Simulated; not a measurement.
Spin states of AlH ([AlH]). Each multiplicity (1, 3) was relaxed separately from this start (or a copy with other small noise):

```xyz
2

Al     0.8054    -0.0092    -0.0066
H     -0.8054     0.0092     0.0066
```

Charge 0. Energies are electronic, without zero-point terms. Runs at multiplicity 5 are not shown (unconverged, doubtful or too high), so this orders the listed states alone. The multiplicity alone is fixed; the spatial state is the one that the search reached.

What spin state does B3LYP (VWN5)/def2-TZVP (unrestricted) prefer here?

Singlet < triplet. The singlet lies lowest; the triplet follows 43.7 kcal/mol above it.

```csv
state,ΔE (kcal/mol),<S²>,point group,bonding,Hessian
singlet,0.0,0.00,C∞v,same bonds,minimum
triplet,43.7,2.00,C∞v,same bonds,minimum
```

- singlet: Distances (Å): Al1–H2 1.662.
- triplet: Bond lengths (Å): Al1–H2 1.607.
